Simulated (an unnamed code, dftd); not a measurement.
Reaction: C2H5Cl (SMILES ClCC) → C2H4Cl (SMILES [CH2]CCl, doublet) + H (doublet) (the C-H bond breaks)
Each species at its own B3LYP-D3(BJ)/def2-TZVP minimum (unnamed code).

Wanted: bond dissociation energy (0 K, harmonic B3LYP-D3(BJ) zero-point energies), in kJ/mol. UHF or UKS for unpaired electrons; spin-orbit terms are left out. Cores are frozen in correlated methods. Rows without X2C or -DK are non-relativistic. CBS(X,Y): correlation extrapolated as X^-3, Hartree-Fock from the larger set. A bracket is a step between two methods taken in the basis named. The functionals are non-relativistic, so their misses hold any scalar relativity. 'core' is core correlation in cc-pwCVTZ (1s frozen past Ne), 'X2C' scalar relativity in cc-pVTZ-DK, both at CCSD(T). Where a partner has so few electrons that a lower coupled-cluster level is exact, that level stands in.

Compared with CCSD(T)/CBS(cc-pV(T+d)Z,cc-pV(Q+d)Z) + [CCSDT(Q) - CCSD(T)]/cc-pV(D+d)Z + core + X2C (unnamed code).

### Question
Rank these levels by how close they come to it, closest first: CAM-B3LYP-D3(BJ)/def2-TZVPD (unnamed code + dftd3); r2SCANh/def2-TZVPD (unnamed code); B3LYP/def2-TZVPD (unnamed code); MP2/CBS(cc-pV(T+d)Z,cc-pV(Q+d)Z) (unnamed code).

### Answer
MP2/CBS(cc-pV(T+d)Z,cc-pV(Q+d)Z) (422.8 kJ/mol, difference 2.8), CAM-B3LYP-D3(BJ)/def2-TZVPD (410.5 kJ/mol, difference -9.5), B3LYP/def2-TZVPD (403.2 kJ/mol, difference -16.8), r2SCANh/def2-TZVPD (393.6 kJ/mol, difference -26.4)
